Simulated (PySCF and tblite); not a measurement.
C3H6O, numbered as in [CH3:1][CH2:2][CH:3]=[O:4].

Level: PBE0-D3(BJ)/def2-TZVP (IEF-PCM, chloroform)//PBE0-D3(BJ)/def2-SVP, thermal terms from GFN2-xTB, symmetry numbers and mirror pairs counted. Conformers within 3 kcal/mol (GFN2-xTB free energy) were kept, 8 at most. GIAO shieldings: wB97X-D/pcSseg-1 (IEF-PCM, chloroform). Shifts are against TMS (¹H), TMS (¹³C) at the same level. (PySCF 2.14, tblite 0.8.)

Torsions listed: C1–C2–C3–O4. Of a mirror pair one member is shown.

```tsv
conformer	shape	weight %	dipole D
1	-1°	78.8	3.33
2	137°	21.2	3.47
```

**Question.** How do the computed shifts compare with measured ones?

**Answer.** 
```csv
nucleus,signal,leading conformer,average,measured,medium
¹H,H1,0.99,1.05,1.13,not stated per compound (mostly CDCl3 or CCl4)
¹H,H2,2.49,2.41,2.46,not stated per compound (mostly CDCl3 or CCl4)
¹³C,C1,7.5,7.9,5.2,not stated per compound (mostly CDCl3 or CCl4)
¹³C,C2,42.1,42.0,36.7,not stated per compound (mostly CDCl3 or CCl4)
```

Measured values: Pretsch, Buehlmann, Badertscher, Structure Determination of Organic Compounds, 4th ed. (2009). Mean difference for ¹H: -0.06 ppm, scatter 0.02 ppm. Mean difference for ¹³C: 4.00 ppm, scatter 1.30 ppm. The computed shifts are unscaled and lack vibrational corrections.

Timing: the calculation behind this (10 atoms in its input) needed 37 s of wall time on one thread of Arm Neoverse V2. The host was shared with other jobs.
